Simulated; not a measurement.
Job for the program: R-CCSD(T)/aug-cc-pVDZ on C2H6 (SMILES CC) with ghost functions, monomers drawn apart or pushed together.

Input:
```yaml
crystal:
  periodic: [false, false, false]
  atoms:
    - {symbol: C, position_ang: [-0.36723310, -0.67939140, 6.37438643]}
    - {symbol: C, position_ang: [0.45935791, 0.60296320, 6.34830765]}
    - {symbol: H, position_ang: [0.22967647, -1.52925366, 6.71197678]}
    - {symbol: H, position_ang: [-0.75431925, -0.92111254, 5.38302790]}
    - {symbol: H, position_ang: [-1.22076625, -0.58759467, 7.04927580]}
    - {symbol: H, position_ang: [0.84526560, 0.84721227, 7.34013831]}
    - {symbol: H, position_ang: [-0.13690733, 1.45240283, 6.00858699]}
    - {symbol: H, position_ang: [1.31364219, 0.51102162, 5.67491647]}
basis:
  gaussian:
    orbitals: aug-cc-pVDZ
    ghost_atoms:
      - {symbol: C, position_ang: [-0.02753316, 0.02287696, 0.12921450]}
      - {symbol: H, position_ang: [-0.98491102, -0.49550397, 0.09257225]}
      - {symbol: H, position_ang: [0.26732431, 0.31149980, -0.87885060]}
      - {symbol: H, position_ang: [-0.11932324, 0.91197809, 0.75091302]}
      - {symbol: H, position_ang: [0.72671233, -0.63828296, 0.55382927]}
magnetization: {spin_polarized: false}
correlation: {method: ccsd_t, electrons: outside_noble_gas}
scf: {lower_state_search: off}
```

Output:

```
WARN dft: RAYON_NUM_THREADS=2 ignored (pool sized by the plan → 2); use --threads N
Functional definition: HF
these checks for a lower state are left out or cut short: stability, starts, cluster_reference, orbital_swaps, neighbouring_geometries, increment
integrals: 0.45 GiB planned
1436 factors; integrals over basis functions are off by at most 9.4e-4 eV
mean field: 0.36 GiB planned
mean field evaluation 1: about -2153.7728 eV, gradient 3.0e1 eV
mean field evaluation 2: about -2153.7729 eV, gradient 3.0e1 eV
mean field evaluation 4: about -2156.1333 eV, gradient 2.3e0 eV
mean field evaluation 8: about -2156.1562 eV, gradient 3.7e-4 eV
mean field -2156.15615311 eV, -79.2372771318 hartree, gradient 2.0e-6 eV, S^2 0.000000; 0 other end points of the search recorded, 0 dependent functions left out
2 core orbitals not correlated
reference -2156.15615311 eV, -79.2372771318 hartree; 7, 7 occupied and 150, 150 virtual orbitals, 1436 factors
second order -8.53147393 eV of doubles, -0.00000000 eV of singles
coupled cluster: 1.56 GiB planned
cycle   1  -9.24982345 eV  change   -7.2e-1 eV  update   5.7e-2
cycle   2  -9.50581752 eV  change   -2.6e-1 eV  update   1.7e-2
cycle   3  -9.52920622 eV  change   -2.3e-2 eV  update   4.4e-3
cycle   4  -9.52982620 eV  change   -6.2e-4 eV  update   1.2e-3
cycle   5  -9.52988539 eV  change   -5.9e-5 eV  update   3.2e-4
cycle   6  -9.52993721 eV  change   -5.2e-5 eV  update   9.4e-5
cycle   7  -9.52995812 eV  change   -2.1e-5 eV  update   2.2e-5
cycle   8  -9.52996591 eV  change   -7.8e-6 eV  update   6.2e-6
perturbative correction -0.26411452 eV, -0.0097060297 hartree
Total energy: -2165.95023355 eV, -79.5972029492 hartree
Checks for a lower state left out: stability, starts, cluster_reference, orbital_swaps, neighbouring_geometries, increment
```

Self-consistency was reached.

Cost: around 15 core-seconds (rough).
